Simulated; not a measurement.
# C₂H₅N: geometry at several levels

Wanted for C₂H₅N: geometry at several levels.

Program: an electronic-structure code. Level of theory: the levels named in each step. These are calculated values, not measurements.

## Step 1: The starting structure

Bond lengths: H1–N2 1.018 Å, N2–C3 1.253 Å, C3–C4 1.488 Å, C3–H5 1.102 Å, C4–H6 1.089 Å, C4–H7 1.086 Å, C4–H8 1.089 Å. Angles: H1–N2–C3 115.9°, N2–C3–C4 120.6°, N2–C3–H5 124.8°, C4–C3–H5 114.6°, C3–C4–H6 109.7°, C3–C4–H7 110.0°, C3–C4–H8 109.7°, H6–C4–H7 109.8°, H6–C4–H8 107.8°, H7–C4–H8 109.8°.

As a file:

```xyz
8

H     2.0343   -0.1787   -0.1011
N     1.0633   -0.4580   -0.2210
C     0.2048    0.3678    0.1678
C    -1.2469    0.0675    0.0426
H     0.4337    1.3471    0.6174
H    -1.7274    0.8283   -0.5711
H    -1.3868   -0.9105   -0.4079
H    -1.7127    0.0903    1.0268
```

## Step 2: A rough first relaxation, PBE-D4/def2-SVP

This run stands in another session on the same molecule. It ended at:

```xyz
8

H     2.0431   -0.1165   -0.0722
N     1.0947   -0.4972   -0.2395
C     0.2148    0.3447    0.1569
C    -1.2542    0.0670    0.0423
H     0.4741    1.3352    0.6116
H    -1.7527    0.8467   -0.5727
H    -1.4199   -0.9268   -0.4152
H    -1.7374    0.1008    1.0423
```

## Step 3: Relaxation, PBE0-D4/def2-TZVPP

This run stands in another session on the same molecule. It ended at:

```xyz
8

H     2.0191   -0.1191   -0.0735
N     1.0801   -0.4800   -0.2315
C     0.2082    0.3479    0.1586
C    -1.2482    0.0666    0.0421
H     0.4711    1.3174    0.6037
H    -1.7363    0.8340   -0.5654
H    -1.4100   -0.9116   -0.4080
H    -1.7217    0.0986    1.0275
```

## Step 4: Relaxation, CCSD(T)/cc-pV(T+d)Z

File input.yaml:

```yaml
crystal:
  periodic: [false, false, false]
  atoms:
    - { symbol: H, position_ang: [2.01910132, -0.1191398, -0.07354796] }
    - { symbol: "N", position_ang: [1.08012864, -0.48000973, -0.23147621] }
    - { symbol: C, position_ang: [0.20823445, 0.3479234, 0.1586117] }
    - { symbol: C, position_ang: [-1.24821552, 0.06662404, 0.04212237] }
    - { symbol: H, position_ang: [0.4711115, 1.31743532, 0.60368352] }
    - { symbol: H, position_ang: [-1.73628149, 0.83403169, -0.5654118] }
    - { symbol: H, position_ang: [-1.41001733, -0.911559, -0.4080231] }
    - { symbol: H, position_ang: [-1.72166158, 0.0985541, 1.02754149] }
basis:
  gaussian: { orbitals: "cc-pV(T+d)Z.json" }
correlation:
  method: ccsd_t
relax:
  f_tol: 0.002
  max_steps: 40
```

The run is started by

```sh
dft run input.yaml --threads 8 --pin off --max-ram 22528MiB --backend cpu --events-out ev --progress --plain --runs-dir out
```

Output:

```text
Warning: RAYON_NUM_THREADS=8 ignored (pool sized by the plan → 8); use --threads N
The last accepted step is kept in <dir> (removed where the run ends without a failure and the disk answers)
Engine: dft, x86_64-unknown-linux-gnu
Functional definition: HF
  exchange = exact_x
  correlation = 0
1064 factors; integrals over basis functions are off by at most 3.5e-4 eV
mean field evaluation 1: about -3619.8256 eV, gradient 3.3e1 eV
mean field evaluation 2: about -3619.8260 eV, gradient 3.3e1 eV
mean field evaluation 4: about -3622.4973 eV, gradient 3.8e0 eV
mean field evaluation 8: about -3622.5527 eV, gradient 1.5e-4 eV
mean field evaluation 16: about -3622.5515 eV, gradient 3.3e-1 eV
mean field -3622.55261828 eV, -133.1263532675 hartree, gradient 7.9e-6 eV, S^2 0.000000; 0 other end points of the search recorded, 0 dependent functions left out
3 core orbitals not correlated: weight in the atoms' cores, before any rotation towards them, 1.000 or more for the frozen orbitals, at most 0.000 for the correlated occupied ones
reference -3622.55261828 eV, -133.1263532675 hartree; 9, 9 occupied and 148, 148 virtual orbitals, 1064 factors
second order -14.80502734 eV of doubles, -0.00000000 eV of singles
cycle   1  -15.07536425 eV  change   -2.7e-1 eV  update   8.0e-2
cycle   2  -15.46002792 eV  change   -3.8e-1 eV  update   2.5e-2
cycle   3  -15.53997729 eV  change   -8.0e-2 eV  update   1.2e-2
cycle   4  -15.53477398 eV  change    5.2e-3 eV  update   2.9e-3
cycle   5  -15.53588169 eV  change   -1.1e-3 eV  update   1.2e-3
cycle   6  -15.53605212 eV  change   -1.7e-4 eV  update   3.1e-4
cycle   7  -15.53594730 eV  change    1.0e-4 eV  update   1.1e-4
cycle   8  -15.53596328 eV  change   -1.6e-5 eV  update   4.2e-5
cycle   9  -15.53596340 eV  change   -1.3e-7 eV  update   1.2e-5
cycle  10  -15.53595821 eV  change    5.2e-6 eV  update   4.1e-6
perturbative correction -0.65418464 eV, -0.0240408423 hartree
the calculation of the forces begins
relax step   1: F+E_penalty+E_count = -3638.74276114 eV  Δ(F+E_penalty+E_count) = +0.000e0 eV  max|allowed force component| = 7.776e-1 eV/Å  Δτ_max = 0.0000 Å  (54 SCF iters, accepted)
these checks for a lower state are left out or cut short: starts, cluster_reference, orbital_swaps, neighbouring_geometries, increment
1064 factors; integrals over basis functions are off by at most 3.4e-4 eV
mean field -3622.53673471 eV, -133.1257695570 hartree, gradient 9.0e-7 eV, S^2 0.000000; 0 other end points of the search recorded, 0 dependent functions left out
3 core orbitals not correlated: weight in the atoms' cores, before any rotation towards them, 1.000 or more for the frozen orbitals, at most 0.000 for the correlated occupied ones
reference -3622.53673471 eV, -133.1257695570 hartree; 9, 9 occupied and 148, 148 virtual orbitals, 1064 factors
second order -14.82656992 eV of doubles, -0.00000000 eV of singles
cycle   1  -15.08845715 eV  change   -2.6e-1 eV  update   8.1e-2
cycle   2  -15.47681685 eV  change   -3.9e-1 eV  update   2.5e-2
cycle   3  -15.55884292 eV  change   -8.2e-2 eV  update   1.2e-2
cycle   4  -15.55354743 eV  change    5.3e-3 eV  update   3.0e-3
cycle   5  -15.55473734 eV  change   -1.2e-3 eV  update   1.3e-3
cycle   6  -15.55490490 eV  change   -1.7e-4 eV  update   3.3e-4
cycle   7  -15.55479571 eV  change    1.1e-4 eV  update   1.2e-4
cycle   8  -15.55481295 eV  change   -1.7e-5 eV  update   4.4e-5
cycle   9  -15.55481224 eV  change    7.1e-7 eV  update   1.3e-5
cycle  10  -15.55480691 eV  change    5.3e-6 eV  update   4.2e-6
perturbative correction -0.65953279 eV, -0.0242373830 hartree
the calculation of the forces begins
relax step   2: F+E_penalty+E_count = -3638.75107441 eV  Δ(F+E_penalty+E_count) = -8.313e-3 eV  max|allowed force component| = 2.764e-1 eV/Å  Δτ_max = 0.0082 Å  (36 SCF iters, accepted)
these checks for a lower state are left out or cut short: starts, cluster_reference, orbital_swaps, neighbouring_geometries, increment
1064 factors; integrals over basis functions are off by at most 3.5e-4 eV
mean field evaluation 32: about -3622.5269 eV, gradient 2.0e-6 eV
mean field -3622.52689721 eV, -133.1254080354 hartree, gradient 8.9e-7 eV, S^2 0.000000; 0 other end points of the search recorded, 0 dependent functions left out
3 core orbitals not correlated: weight in the atoms' cores, before any rotation towards them, 1.000 or more for the frozen orbitals, at most 0.000 for the correlated occupied ones
reference -3622.52689721 eV, -133.1254080354 hartree; 9, 9 occupied and 148, 148 virtual orbitals, 1064 factors
second order -14.83673563 eV of doubles, -0.00000000 eV of singles
cycle   1  -15.09484129 eV  change   -2.6e-1 eV  update   8.2e-2
cycle   2  -15.48489121 eV  change   -3.9e-1 eV  update   2.5e-2
cycle   3  -15.56772891 eV  change   -8.3e-2 eV  update   1.2e-2
cycle   4  -15.56240638 eV  change    5.3e-3 eV  update   3.0e-3
cycle   5  -15.56364070 eV  change   -1.2e-3 eV  update   1.3e-3
cycle   6  -15.56380236 eV  change   -1.6e-4 eV  update   3.3e-4
cycle   7  -15.56369300 eV  change    1.1e-4 eV  update   1.2e-4
cycle   8  -15.56371057 eV  change   -1.8e-5 eV  update   4.4e-5
cycle   9  -15.56370968 eV  change    8.9e-7 eV  update   1.3e-5
cycle  10  -15.56370386 eV  change    5.8e-6 eV  update   4.3e-6
perturbative correction -0.66194880 eV, -0.0243261695 hartree
the calculation of the forces begins
relax step   3: F+E_penalty+E_count = -3638.75254986 eV  Δ(F+E_penalty+E_count) = -1.475e-3 eV  max|allowed force component| = 3.266e-2 eV/Å  Δτ_max = 0.0053 Å  (37 SCF iters, accepted)
these checks for a lower state are left out or cut short: starts, cluster_reference, orbital_swaps, neighbouring_geometries, increment
1064 factors; integrals over basis functions are off by at most 3.6e-4 eV
mean field -3622.52712175 eV, -133.1254162873 hartree, gradient 8.9e-7 eV, S^2 0.000000; 0 other end points of the search recorded, 0 dependent functions left out
3 core orbitals not correlated: weight in the atoms' cores, before any rotation towards them, 1.000 or more for the frozen orbitals, at most 0.000 for the correlated occupied ones
reference -3622.52712175 eV, -133.1254162873 hartree; 9, 9 occupied and 148, 148 virtual orbitals, 1064 factors
second order -14.83672767 eV of doubles, -0.00000000 eV of singles
cycle   1  -15.09513628 eV  change   -2.6e-1 eV  update   8.1e-2
cycle   2  -15.48495297 eV  change   -3.9e-1 eV  update   2.5e-2
cycle   3  -15.56755075 eV  change   -8.3e-2 eV  update   1.2e-2
cycle   4  -15.56223605 eV  change    5.3e-3 eV  update   3.0e-3
cycle   5  -15.56346820 eV  change   -1.2e-3 eV  update   1.3e-3
cycle   6  -15.56362779 eV  change   -1.6e-4 eV  update   3.3e-4
cycle   7  -15.56351906 eV  change    1.1e-4 eV  update   1.2e-4
cycle   8  -15.56353585 eV  change   -1.7e-5 eV  update   4.4e-5
cycle   9  -15.56353524 eV  change    6.1e-7 eV  update   1.3e-5
cycle  10  -15.56352976 eV  change    5.5e-6 eV  update   4.2e-6
perturbative correction -0.66167109 eV, -0.0243159641 hartree
the calculation of the forces begins
relax step   4: F+E_penalty+E_count = -3638.75232261 eV  Δ(F+E_penalty+E_count) = +2.273e-4 eV  max|allowed force component| = 8.851e-2 eV/Å  Δτ_max = 0.0069 Å  (37 SCF iters, rejected (line search))
these checks for a lower state are left out or cut short: starts, cluster_reference, orbital_swaps, neighbouring_geometries, increment
1064 factors; integrals over basis functions are off by at most 3.6e-4 eV
mean field -3622.52619145 eV, -133.1253820992 hartree, gradient 8.5e-7 eV, S^2 0.000000; 0 other end points of the search recorded, 0 dependent functions left out
3 core orbitals not correlated: weight in the atoms' cores, before any rotation towards them, 1.000 or more for the frozen orbitals, at most 0.000 for the correlated occupied ones
reference -3622.52619145 eV, -133.1253820992 hartree; 9, 9 occupied and 148, 148 virtual orbitals, 1064 factors
second order -14.83767816 eV of doubles, -0.00000000 eV of singles
cycle   1  -15.09554984 eV  change   -2.6e-1 eV  update   8.2e-2
cycle   2  -15.48566022 eV  change   -3.9e-1 eV  update   2.5e-2
cycle   3  -15.56845874 eV  change   -8.3e-2 eV  update   1.2e-2
cycle   4  -15.56314013 eV  change    5.3e-3 eV  update   3.0e-3
cycle   5  -15.56437896 eV  change   -1.2e-3 eV  update   1.3e-3
cycle   6  -15.56453799 eV  change   -1.6e-4 eV  update   3.3e-4
cycle   7  -15.56442963 eV  change    1.1e-4 eV  update   1.2e-4
cycle   8  -15.56444628 eV  change   -1.7e-5 eV  update   4.4e-5
cycle   9  -15.56444531 eV  change    9.7e-7 eV  update   1.3e-5
cycle  10  -15.56444022 eV  change    5.1e-6 eV  update   4.3e-6
perturbative correction -0.66203281 eV, -0.0243292571 hartree
the calculation of the forces begins
relax step   5: F+E_penalty+E_count = -3638.75266448 eV  Δ(F+E_penalty+E_count) = -1.146e-4 eV  max|allowed force component| = 5.664e-3 eV/Å  Δτ_max = 0.0034 Å  (37 SCF iters, accepted)
these checks for a lower state are left out or cut short: starts, cluster_reference, orbital_swaps, neighbouring_geometries, increment
1064 factors; integrals over basis functions are off by at most 3.6e-4 eV
mean field -3622.52610666 eV, -133.1253789834 hartree, gradient 8.6e-7 eV, S^2 0.000000; 0 other end points of the search recorded, 0 dependent functions left out
3 core orbitals not correlated: weight in the atoms' cores, before any rotation towards them, 1.000 or more for the frozen orbitals, at most 0.000 for the correlated occupied ones
reference -3622.52610666 eV, -133.1253789834 hartree; 9, 9 occupied and 148, 148 virtual orbitals, 1064 factors
second order -14.83777691 eV of doubles, -0.00000000 eV of singles
cycle   1  -15.09562392 eV  change   -2.6e-1 eV  update   8.2e-2
cycle   2  -15.48574184 eV  change   -3.9e-1 eV  update   2.5e-2
cycle   3  -15.56853516 eV  change   -8.3e-2 eV  update   1.2e-2
cycle   4  -15.56321723 eV  change    5.3e-3 eV  update   3.0e-3
cycle   5  -15.56445668 eV  change   -1.2e-3 eV  update   1.3e-3
cycle   6  -15.56461529 eV  change   -1.6e-4 eV  update   3.3e-4
cycle   7  -15.56450731 eV  change    1.1e-4 eV  update   1.2e-4
cycle   8  -15.56452436 eV  change   -1.7e-5 eV  update   4.4e-5
cycle   9  -15.56452345 eV  change    9.1e-7 eV  update   1.3e-5
cycle  10  -15.56451803 eV  change    5.4e-6 eV  update   4.3e-6
perturbative correction -0.66204111 eV, -0.0243295620 hartree
the calculation of the forces begins
mean field evaluation 64: about -3622.5261 eV, gradient 8.6e-7 eV
relax step   6: F+E_penalty+E_count = -3638.75266580 eV  Δ(F+E_penalty+E_count) = -1.316e-6 eV  max|allowed force component| = 1.937e-3 eV/Å  Δτ_max = 0.0006 Å  (40 SCF iters, accepted)
1064 factors; integrals over basis functions are off by at most 3.6e-4 eV
mean field -3622.52610666 eV, -133.1253789834 hartree, gradient 8.6e-7 eV, S^2 0.000000; 1 other end points of the search recorded, 0 dependent functions left out
3 core orbitals not correlated: weight in the atoms' cores, before any rotation towards them, 1.000 or more for the frozen orbitals, at most 0.000 for the correlated occupied ones
reference -3622.52610666 eV, -133.1253789834 hartree; 9, 9 occupied and 148, 148 virtual orbitals, 1064 factors
second order -14.83777691 eV of doubles, -0.00000000 eV of singles
cycle   1  -15.09562392 eV  change   -2.6e-1 eV  update   8.2e-2
cycle   2  -15.48574184 eV  change   -3.9e-1 eV  update   2.5e-2
cycle   3  -15.56853516 eV  change   -8.3e-2 eV  update   1.2e-2
cycle   4  -15.56321724 eV  change    5.3e-3 eV  update   3.0e-3
cycle   5  -15.56445669 eV  change   -1.2e-3 eV  update   1.3e-3
cycle   6  -15.56461530 eV  change   -1.6e-4 eV  update   3.3e-4
cycle   7  -15.56450730 eV  change    1.1e-4 eV  update   1.2e-4
cycle   8  -15.56452432 eV  change   -1.7e-5 eV  update   4.4e-5
cycle   9  -15.56452342 eV  change    9.1e-7 eV  update   1.3e-5
cycle  10  -15.56451804 eV  change    5.4e-6 eV  update   4.3e-6
perturbative correction -0.66204112 eV, -0.0243295624 hartree
the calculation of the forces begins
Total energy: -3638.75266582 eV, -133.7216940337 hartree
Atom 0 at     2.020762    -0.116422    -0.072214 Å, force    -0.000533     0.000172    -0.000766 eV/Å
Atom 1 at     1.084808    -0.489881    -0.236215 Å, force     0.000068    -0.000371     0.001672 eV/Å
Atom 2 at     0.211086     0.354398     0.161696 Å, force    -0.001625     0.001706    -0.001937 eV/Å
Atom 3 at    -1.256136     0.069637     0.043604 Å, force     0.001264    -0.000858    -0.000041 eV/Å
Atom 4 at     0.481421     1.319394     0.604381 Å, force     0.000662    -0.000524     0.001082 eV/Å
Atom 5 at    -1.743929     0.832320    -0.569008 Å, force     0.000438     0.000075     0.000024 eV/Å
Atom 6 at    -1.406300    -0.910203    -0.407440 Å, force    -0.000525    -0.000214    -0.000029 eV/Å
Atom 7 at    -1.729311     0.094617     1.028695 Å, force     0.000252     0.000013    -0.000006 eV/Å
Dipole moment:    -0.074308     0.365102     0.169245 e Å
```

Wall time 8.3 min (8 threads of AMD EPYC (Zen 3), shared host); peak memory 2.9 GiB.

Step by step:

| step | energy from step 1 (eV) | largest force component (eV/Å) |
| --- | --- | --- |
| 1 | 0.0000 | 0.7776 |
| 2 | -0.0083 | 0.2764 |
| 3 | -0.0098 | 0.0327 |
| 4 | -0.0096 | 0.0885 |
| 5 | -0.0099 | 0.0057 |
| 6 | -0.0099 | 0.0019 |

Step 1 is the start. Step 4 was tried and not accepted.

Before: Bond lengths: H1–N2 1.018 Å, N2–C3 1.264 Å, C3–C4 1.488 Å, C3–H5 1.099 Å, C4–H6 1.094 Å, C4–H7 1.089 Å, C4–H8 1.094 Å. Angles: H1–N2–C3 110.9°, N2–C3–C4 121.8°, N2–C3–H5 122.5°, C4–C3–H5 115.6°, C3–C4–H6 110.3°, C3–C4–H7 110.3°, C3–C4–H8 110.3°, H6–C4–H7 109.5°, H6–C4–H8 106.7°, H7–C4–H8 109.5°.

After: Bond lengths: H1–N2 1.021 Å, N2–C3 1.278 Å, C3–C4 1.499 Å, C3–H5 1.096 Å, C4–H6 1.093 Å, C4–H7 1.089 Å, C4–H8 1.093 Å. Angles: H1–N2–C3 109.6°, N2–C3–C4 121.3°, N2–C3–H5 122.6°, C4–C3–H5 116.1°, C3–C4–H6 110.4°, C3–C4–H7 109.8°, C3–C4–H8 110.4°, H6–C4–H7 109.5°, H6–C4–H8 107.2°, H7–C4–H8 109.5°.

## Step 5: Geometries side by side

```csv
level,N2–C3 (Å),C3–C4 (Å),rotational constants (MHz),dipole (D),CPU time
PBE0-D4/def2-TZVPP,1.2641,1.4879,"54145, 9876.8, 8804.6",2.03,61 s
CCSD(T)/cc-pV(T+d)Z,1.2785,1.4993,"53186, 9774.2, 8700.5",1.97,57 min
```

Constants are for the commonest isotopes at the equilibrium geometry; times are CPU times of the relaxations.

## Step 6: Summary of results

```
                    quantity    value
N2–C3 at CCSD(T)/cc-pV(T+d)Z  1.278 Å
C3–C4 at CCSD(T)/cc-pV(T+d)Z  1.499 Å
```

In words: The N2–C3 distance spreads over 0.014 Å, from PBE0-D4/def2-TZVPP (shortest) to CCSD(T)/cc-pV(T+d)Z.
